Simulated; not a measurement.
Input file:

```yaml
crystal:
  periodic: [false, false, false]
  atoms:
    - {symbol: Cl, position_ang: [0.000000, 0.000000, -1.410000]}
    - {symbol: H, position_ang: [0.000000, 0.000000, 0.210000]}
    - {symbol: O, position_ang: [0.000000, 0.000000, 1.200000]}
basis:
  gaussian: {orbitals: "6-31G*"}
magnetization: {spin_polarized: false, initial_magnetization: 2}
correlation: {method: sc_nevpt2, electrons: outside_noble_gas, active_space: {window: {electrons: 2, orbitals: 7}}}
```

```sh
$ dft run in.yaml --threads 1 --pin off --events-out ev --progress --plain --max-ram 2393MiB
```

The program prints:

```
321 factors; integrals over basis functions are off by at most 5.6e-4 eV
mean field evaluation 1: about -14544.1485 eV, gradient 3.5e1 eV
mean field evaluation 2: about -14544.1515 eV, gradient 3.5e1 eV
mean field evaluation 4: about -14550.2797 eV, gradient 7.1e0 eV
mean field evaluation 8: about -14552.1643 eV, gradient 8.1e-1 eV
mean field evaluation 16: about -14552.1790 eV, gradient 1.7e-6 eV
mean field evaluation 32: about -14552.0690 eV, gradient 2.3e-6 eV
mean field evaluation 64: about -14552.0167 eV, gradient 1.8e-1 eV
mean field evaluation 96: about -14552.1782 eV, gradient 5.6e-2 eV
mean field evaluation 128: about -14552.0062 eV, gradient 1.1e-4 eV
mean field evaluation 160: about -14552.0690 eV, gradient 2.4e-6 eV
mean field -14552.17895105 eV, -534.7827126299 hartree, gradient 1.7e-6 eV, S^2 2.000000; 16 other end points of the search recorded, 0 dependent functions left out
reference -14552.17895105 eV, -534.7827126299 hartree; 14, 12 occupied and 22, 24 virtual orbitals, 321 factors
state -14552.22134350 eV, -534.7842705236 hartree
state -14552.22134350 eV, -534.7842705236 hartree; corrected -14559.25144120 eV, -535.0426218489 hartree
state -14551.44603388 eV, -534.7557784206 hartree
state -14551.44603388 eV, -534.7557784206 hartree; corrected -14557.86135033 eV, -534.9915369518 hartree
state -14552.22134350 eV, -534.7842705236 hartree; corrected -14559.25144120 eV, -535.0426218489 hartree
WARN: 3 active orbitals are nearly empty or full. The corrections depend on them more than the energy does, and are more stable in an active space without them
Total energy: -14559.25144120 eV, -535.0426218489 hartree
```

Ran on 1 thread of Arm Neoverse V1, shared host: 7 s wall, 0.15 GiB peak host memory.
